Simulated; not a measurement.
# How the smallest direct gap on the k points sampled of chalcopyrite ZnSnP2 moves with the method

No measured value is used here.

```tsv
level (code)	value (eV)	cell (Å³/atom)
LDA	0.81	21.69
PBE	0.68	23.24
PBEsol-D3(BJ)	0.94	21.64
r²SCAN+SOC	1.21	22.56
HSE06	1.68	22.78
```

Computed values are for a static lattice. Levels without +SOC have no spin–orbit coupling; where heavier elements are present it shifts gaps, mostly down, and can invert bands.  LDA, PBE, PBEsol-D3(BJ), HSE06: the relaxation could not lower the start's symmetry, so the cell can be a saddle point above a distorted one. Values are at the level's own relaxed cell; r²SCAN+SOC at a fixed cell, not relaxed at this level and not confirmed as the measured one. Cutoffs and k meshes differ between the levels. The program's density-functional and Hartree–Fock values are scalar-relativistic unless marked +SOC, with PAW data made under PBE.

The program is a first-principles code.
